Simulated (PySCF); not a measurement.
Species: C5H8N (doublet state).
Numbering: `[CH2:1][C@@H:2]([NH2:3])[C:4]#[C:5][CH3:6]` (hydrogens: H7, H8 on C1; H9 on C2; H10, H11 on N3; H12, H13, H14 on C6)

Cartesian coordinates in Å at the GFN2-xTB level; atoms count from 1:
```
atom  x, y, z in Å
C1    -1.776   -1.128    0.511
C2    -1.248    0.194    0.106
N3    -1.587    1.223    1.115
C4     0.201    0.144   -0.047
C5     1.394    0.063   -0.130
C6     2.832   -0.015   -0.271
H7    -2.683   -1.517    0.092
H8    -1.353   -1.622    1.367
H9    -1.697    0.524   -0.839
H10   -2.586    1.215    1.292
H11   -1.107    1.025    1.987
H12    3.096   -0.116   -1.324
H13    3.217   -0.877    0.275
H14    3.295    0.888    0.124
```

The hyperfine couplings belong to this conformer and change with its torsions.

Level of theory: UKS B3LYP, pcH-1 on C H N, non-relativistic, mean-field spin-orbit, GIAO in PySCF 2.14.0. The structure is a single GFN2-xTB conformer in the gas phase; no vibrational or solvent corrections. A GFN2-xTB geometry isn't a minimum of the functional, and hyperfine couplings can be far from their values at a DFT geometry. The SCF solution wasn't tested for stability.

Principal values of hyperfine tensors in MHz (contact and dipolar terms together), for some of the nuclei:

```csv
atom,isotope,A1,A2,A3
C1,13C,9.98,10.52,247.56
H7,1H,-100.18,-61.98,-23.13
H8,1H,-98.06,-61.34,-21.64
C4,13C,24.53,26.07,31.97
H11,1H,-18.36,-10.22,3.64
H10,1H,-17.95,-8.33,6.30
C5,13C,0.52,2.22,8.93
H14,1H,3.14,3.23,4.96
```

Problem. Split each tensor into its isotropic and traceless parts, and turn a_iso into mT with g = 2.0023.

Solution. a_iso is a third of the trace, T = A − a_iso, and a(mT) = a(MHz)/(g × 13.996).

| atom | a_iso (MHz) | a_iso (mT) | T1 | T2 | T3 |
| --- | --- | --- | --- | --- | --- |
| C1 | 89.35 | 3.188 | -79.38 | -78.83 | 158.21 |
| H7 | -61.76 | -2.204 | -38.42 | -0.22 | 38.64 |
| H8 | -60.34 | -2.153 | -37.72 | -0.99 | 38.71 |
| C4 | 27.52 | 0.982 | -3.00 | -1.45 | 4.44 |
| H11 | -8.31 | -0.297 | -10.05 | -1.90 | 11.95 |
| H10 | -6.66 | -0.238 | -11.29 | -1.67 | 12.96 |
| C5 | 3.89 | 0.139 | -3.37 | -1.67 | 5.04 |
| H14 | 3.77 | 0.135 | -0.63 | -0.55 | 1.18 |

Problem. What spin density at the nucleus of C1 lies behind its contact coupling (g_N = 1.40482)?

Solution. a_FC = (2μ0/3) gₑ μB g_N μN ρ(0)/(2S·h) = 800.24 MHz × g_N × ρ(0)/(2S), with ρ in bohr⁻³. With a_FC = 89.35 MHz and 2S = 1, ρ(0) = 0.07948 bohr⁻³.

Problem. C2 (13C, g_N = 1.40482) isn't in the table. Its spin density at the nucleus is -0.0274 bohr⁻³. What is its contact coupling?

Solution. By the same relation, a_FC = -30.8 MHz. Its full tensor has the principal values -32.54, -31.48, -28.39 MHz.

Problem. Which nucleus of the table has the largest anisotropic coupling, and what is its form?

Solution. C1: -79.4, -78.8, 158.2 MHz, axial, in the ratio −1:−1:+2, the form that spin in one p orbital centred on that nucleus gives.

Problem. In a single crystal, with the field along each principal axis of the tensor of C1 in turn, what first-order splitting does this nucleus give (isotropic g, quadrupole terms neglected)?

Solution. 2 lines (I = 1/2), spaced by |A_i|/(g × 13.996): 0.36, 0.38, 8.83 mT along the axes of A1, A2 and A3.

The PySCF run behind this (14 atoms in its input) took 36 s (wall time) on one thread of Arm Neoverse V1, with a peak memory of 0.87 GiB. The host was shared, so the time is rough.
